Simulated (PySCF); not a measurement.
Molecule: Isoxazole (SMILES c1cnoc1).

Numbering as in the mapped SMILES `[cH:1]1[cH:2][n:3][o:4][cH:5]1`; H(Xn) means a hydrogen on atom n.

Spin–spin couplings on one PBE0-D3(BJ)/def2-SVP geometry, PySCF, gas phase, non-relativistic, equivalent pairs averaged; isotopes $^{13}$C, $^{1}$H, $^{15}$N, $^{17}$O; basis pcJ-1.

How do the couplings (Hz) change with the functional? Times are CPU seconds on shared hosts with different chips, so compare them loosely.

## Answers


```
functional  functions  $^{1}J$(C5,H(C5))  $^{1}J$(C2,H(C2))  $^{1}J$(C1,H(C1))  $^{1}J$(C1,C5)  $^{1}J$(N3,O4)  $^{1}J$(O4,C5)  $^{1}J$(C1,C2)  core-s
       LDA        165              168.0              157.3              153.4            58.2           -45.0            42.7            38.0     7.3
       PBE        165              195.4              183.0              178.7            69.9           -45.0            42.4            47.7      11
       KT2        165              210.8              196.9              192.7            59.6           -43.9            45.5            38.5      12
     B3LYP        165              212.1              197.8              193.7            77.2           -44.9            37.6            55.3      14
      PBE0        165              201.5              187.9              183.9            74.6           -44.4            36.7            53.3      14
     B97-2        165              193.6              180.3              176.1            73.7           -42.8            35.6            52.7      13
 BHandHLYP        165              226.5              210.4              206.2            88.2           -43.8            29.7            66.4      22
 CAM-B3LYP        165              209.9              195.4              191.2            75.9           -44.7            35.5            55.1      16
``` Left out for a near triplet instability: HF/pcJ-1.

Hardware used for the timed runs behind this: one thread of Intel Xeon Platinum 8581C (where recorded). Some machines were shared with other jobs.
